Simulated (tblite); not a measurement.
Compound: C5H7O (doublet state).
Structure used (GFN2-xTB), in Å, numbered top down from 1:
```
atom  x, y, z in Å
C1     1.8036   -0.0973   -0.3589
O2     0.7787    0.8490   -0.1739
C3    -0.4484    0.4272    0.3167
C4    -0.8553   -1.0026    0.0847
C5    -1.0499    1.2312    1.4355
C6    -1.5203    1.5601    0.2772
H7     1.5560   -0.8243   -1.1386
H8     2.6780    0.4737   -0.6674
H9     2.0290   -0.6276    0.5714
H10   -1.8687   -1.1454    0.4492
H11   -0.1983   -1.6929    0.6134
H12   -0.8254   -1.2445   -0.9789
H13   -2.0834    2.0939   -0.4480
```

Computed with GFN2-xTB (tblite): harmonic, unscaled wavenumbers at the GFN2-xTB geometry, gas phase. Against measured fundamentals such values can be off by several per cent, at times by over 20. One conformer, not necessarily the lowest. Open shells enter through the occupations alone, without spin polarisation, and single modes of such species can be off by tens of per cent.

Harmonic wavenumbers (cm⁻¹): 59.6, 183.8, 207.2, 272.0, 303.1, 378.4, 424.3, 461.0, 690.9, 708.3, 775.1, 860.5, 960.3, 1018.2, 1058.2, 1111.5, 1136.2, 1198.0, 1231.4, 1389.4, 1399.5, 1461.3, 1465.1, 1479.3, 1484.7, 1773.0, 2930.9, 2945.3, 2982.9, 3003.9, 3022.5, 3055.9, 3230.2.

A = 6677, B = 3138, C = 2475 MHz; mass 83.050 u (most abundant isotopes); point group C1, symmetry number 1; spin multiplicity 2.

Q: What is the zero-point energy?

A: ½Σν̃ = 22331 cm⁻¹ = 267.14 kJ/mol.

Q: What is S at 500 K and 1 bar for an ideal gas of classical rigid rotors and harmonic oscillators?

A: Translation 174.72, rotation 116.20, vibration 120.04, spin (R ln 2) 5.76: S = 416.7 J/(mol K).

Q: And Cp and H(500 K) − H(0)?

A: Cp = 161.05 J/(mol K), of which vibrations give 127.80 (their classical limit is 33 R = 274.4); H(500 K) − H(0) = 48.96 kJ/mol without the zero-point energy, 32.33 from vibrations.

Q: Which modes carry the vibrational entropy at 500 K?

A: 59.6 cm⁻¹: 22.98; 183.8 cm⁻¹: 13.71; 207.2 cm⁻¹: 12.74; 272.0 cm⁻¹: 10.56; 303.1 cm⁻¹: 9.71; 378.4 cm⁻¹: 8.01 J/(mol K); the other 27 give 42.33 together.

Q: What must be added to the electronic energy to get the Gibbs energy at 500 K and 1 bar?

A: ZPE + [H(500 K) − H(0)] − T·S = 267.14 + 48.96 − 208.36 = 107.74 kJ/mol.

Q: Blend soft modes into free rotors: weight 1/[1 + (100 cm⁻¹/ν̃)⁴] for the oscillator and the rest for a rotor with moment μB/(μ + B), μ = h/(8π²ν), B = 10⁻⁴⁴ kg m². What vibrational entropy results?

A: 113.79 J/(mol K) in place of 120.04, which changes −T·S at 500 K by +3.12 kJ/mol.

Hindered rotation and anharmonicity are outside this model. Other conformers, if any are populated, would add a mixing term that is left out. The structure is chiral; the term R ln 2 for an equal mix with its mirror image is left out.

On Arm Neoverse V2, one thread, shared host, this took 0.2 s wall. This covers the Hessian and the dipole derivatives.
